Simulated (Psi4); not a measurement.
# H2SO2 (SMILES O=[SH2]=O): PBE/cc-pwCVQZ (density fitting, sweep point 8)

Aim: the vertical ionisation energy of H2SO2 at PBE/cc-pwCVQZ (density fitting, sweep point 8), from 2 runs. 

The results are computed with Psi4 1.11.

**1. The system as given**

H2SO2 has 5 atoms, charge 0, and is taken as a singlet. As SMILES, `O=[SH2]=O`. Geometry: relaxed at GFN2-xTB.

Bond lengths: O1–S2 1.425 Å, S2–O3 1.425 Å, S2–H4 1.399 Å, S2–H5 1.399 Å. Angles: O1–S2–O3 121.4°, O1–S2–H4 107.9°, O1–S2–H5 107.9°, O3–S2–H4 107.9°, O3–S2–H5 107.9°, H4–S2–H5 102.1°.

**2. A single-point energy at PBE/cc-pwCVQZ (density fitting, sweep point 8)**

h2o2s.py

```python
import psi4

psi4.set_memory('1600 MB')
psi4.set_num_threads(1)
psi4.core.set_output_file('psi4.out', False)

mol = psi4.geometry("""
0 1
O     -1.86400695     0.52122426     1.97183472
S      0.02537902    -0.02672073     0.13282885
O      2.39887503    -1.08901137     0.83291569
H     -1.05563881    -1.59147065    -1.70326685
H      0.49539170     2.18597849    -1.23431241
units bohr
symmetry c1
""")

psi4.set_options({
    'basis': 'cc-pwCVQZ',
    'reference': 'rks',
    'puream': True,
    'scf_type': 'df',
    'dft_radial_points': 99,
    'dft_spherical_points': 590,
})

e = psi4.energy("pbe", molecule=mol)
print('E =', round(e, 9))
for k, v in sorted(psi4.core.scalar_variables().items()):
    print(f'{k:45s} {v:18.10f}')
```

Run with:

```bash
python h2o2s.py
```

psi4.out:

```text
[...]
  Running in c1 symmetry.
[...]
  Nuclear repulsion =  128.453435959116547
[...]
  Multiplicity = 1
[...]
  Nalpha       = 17
  Nbeta        = 17
[...]
    Number of basis functions: 337
[...]
   @DF-RKS iter   1:  -549.24782761881374    5.68647e-01   2.97684e-03 ADIIS/DIIS
[...]
   @DF-RKS iter   8:  -549.57882602770451   -3.30002e-07   8.94035e-07 DIIS
[...]
    Orbital Energies [Eh]
    ---------------------
    Doubly Occupied:
       1A    -88.227372     2A    -18.768916     3A    -18.768796
       4A     -7.834386     5A     -5.854363     6A     -5.853911
       7A     -5.852791     8A     -1.048916     9A     -0.950589
      10A     -0.643662    11A     -0.512245    12A     -0.457129
      13A     -0.420585    14A     -0.325539    15A     -0.313978
      16A     -0.300300    17A     -0.286923
[...]
  @DF-RKS Final Energy:  -549.57882602770451
   => Energetics <=
    Nuclear Repulsion Energy =            128.4534359591165469
    One-Electron Energy =               -1012.4246819222944396
    Two-Electron Energy =                 377.7780725205317367
    DFT Exchange-Correlation Energy =     -43.3856525850583026
    Empirical Dispersion Energy =           0.0000000000000000
    VV10 Nonlocal Energy =                  0.0000000000000000
    Total Energy =                       -549.5788260277045083
[...]
 Multipole Moments:
 ------------------------------------------------------------------------------------
     Multipole            Electronic (a.u.)      Nuclear  (a.u.)        Total (a.u.)
 ------------------------------------------------------------------------------------
 L = 1.  Multiply by 2.5417464519 to convert [e a0] to [Debye]
 Dipole X            :          0.1931007           -0.4111230           -0.2180223
 Dipole Y            :         -0.2048309            0.4362153            0.2313844
 Dipole Z            :          1.0149649           -2.1556109           -1.1406459
 Magnitude           :                                                    1.1841223
[...]
```

The script printed:

```text
E = -549.578826028
CURRENT ENERGY                                   -549.5788260277
CURRENT REFERENCE ENERGY                         -549.5788260277
DD SOLVATION ENERGY                                 0.0000000000
DFT FUNCTIONAL TOTAL ENERGY                      -549.5788260277
DFT TOTAL ENERGY                                 -549.5788260277
DFT VV10 ENERGY                                     0.0000000000
DFT XC ENERGY                                     -43.3856525851
GRID ELECTRONS ALPHA                               16.9999999220
GRID ELECTRONS BETA                                16.9999999220
GRID ELECTRONS TOTAL                               33.9999998441
NUCLEAR REPULSION ENERGY                          128.4534359591
ONE-ELECTRON ENERGY                             -1012.4246819223
PCM POLARIZATION ENERGY                             0.0000000000
PE ENERGY                                           0.0000000000
SCF ITERATION ENERGY                             -549.5788260277
SCF ITERATIONS                                      8.0000000000
SCF TOTAL ENERGY                                 -549.5788260277
TWO-ELECTRON ENERGY                               377.7780725205
XC GRID RADIAL POINTS                              99.0000000000
XC GRID SPHERICAL POINTS                          590.0000000000
XC GRID TOTAL POINTS                           279639.0000000000
```

Wall time 33 s (1 thread of Intel Xeon Platinum 8488C (Sapphire Rapids), shared host); peak memory 1.3 GiB.

**3. The doublet cation at the same level**

calc.py

```python
import psi4

psi4.set_memory('1600 MB')
psi4.set_num_threads(1)
psi4.set_output_file('psi4.out', False)

molecule = psi4.geometry("""
1 2
O     -1.86400695     0.52122426     1.97183472
S      0.02537902    -0.02672073     0.13282885
O      2.39887503    -1.08901137     0.83291569
H     -1.05563881    -1.59147065    -1.70326685
H      0.49539170     2.18597849    -1.23431241
units bohr
symmetry c1
""")

options = {'basis': 'cc-pwCVQZ', 'reference': 'uks', 'puream': True, 'scf_type': 'df', 'dft_radial_points': 99, 'dft_spherical_points': 590, 'maxiter': 150}
psi4.set_options(options)

result, w = psi4.energy("pbe", molecule=molecule, return_wfn=True)
print('E =', round(result, 9))
```

Run with:

```bash
python calc.py
```

psi4.out:

```text
[...]
  Running in c1 symmetry.
[...]
  Nuclear repulsion =  128.453435959116547
[...]
  Multiplicity = 2
[...]
  Nalpha       = 17
  Nbeta        = 16
[...]
    Number of basis functions: 337
[...]
   @DF-UKS iter   1:  -548.92599475828047    8.90480e-01   2.45385e-03 ADIIS/DIIS
[...]
   @DF-UKS iter  10:  -549.15365267462130   -2.19117e-08   1.00563e-07 DIIS
[...]
   @S^2 Observed:                7.537342072E-01
[...]
    Orbital Energies [Eh]
    ---------------------
    Alpha Occupied:
       1A    -88.523273     2A    -19.093574     3A    -19.093570
       4A     -8.134897     5A     -6.154559     6A     -6.154153
       7A     -6.152364     8A     -1.360331     9A     -1.264272
      10A     -0.951156    11A     -0.821119    12A     -0.751985
      13A     -0.713590    14A     -0.632623    15A     -0.621710
      16A     -0.604138    17A     -0.595736
    Alpha Virtual:
      18A     -0.313544    19A     -0.291442    20A     -0.271877
      21A     -0.268270    22A     -0.103851    23A     -0.101736
      24A     -0.067017    25A     -0.039846    26A     -0.039404
[...]
  @DF-UKS Final Energy:  -549.15365267462130
   => Energetics <=
    Nuclear Repulsion Energy =            128.4534359591165469
    One-Electron Energy =               -1002.1730615353657186
    Two-Electron Energy =                 367.5850358095549950
    DFT Exchange-Correlation Energy =     -43.0190629079270934
    Empirical Dispersion Energy =           0.0000000000000000
    VV10 Nonlocal Energy =                  0.0000000000000000
    Total Energy =                       -549.1536526746212985
[...]
 Multipole Moments:
 ------------------------------------------------------------------------------------
     Multipole            Electronic (a.u.)      Nuclear  (a.u.)        Total (a.u.)
 ------------------------------------------------------------------------------------
 L = 1.  Multiply by 2.5417464519 to convert [e a0] to [Debye]
 Dipole X            :          0.1068547           -0.4111230           -0.3042683
 Dipole Y            :         -0.1132351            0.4362153            0.3229801
 Dipole Z            :          0.5600236           -2.1556109           -1.5955872
 Magnitude           :                                                    1.6561383
[...]
```

On the terminal:

```text
E = -549.153652675
```

Wall time 59 s (1 thread of Intel Xeon Platinum 8488C (Sapphire Rapids), shared host); peak memory 1.3 GiB.

**4. What came out**

At PBE/cc-pwCVQZ (density fitting, sweep point 8):

| quantity | value |
| --- | --- |
| singlet H2SO2: total energy | -549.57883 Eh |
| singlet H2SO2: dipole moment | 3.01 D |
| singlet H2SO2: HOMO energy | -7.81 eV |
| singlet H2SO2: LUMO energy | -1.38 eV |
| singlet H2SO2: HOMO–LUMO gap | 6.43 eV |
| doublet cation: total energy | -549.15365 Eh |
| doublet cation: HOMO energy (highest over α and β) | -16.01 eV |
| doublet cation: LUMO energy (lowest over α and β) | -15.37 eV |
| doublet cation: ⟨S²⟩ | 0.754 |
| vertical ionisation energy (to the doublet cation) | 11.570 eV |

In words: Removing an electron at fixed nuclei costs 11.57 eV (267 kcal/mol). The negative HOMO energy of the first species, 7.81 eV, lies 3.76 eV below that difference.
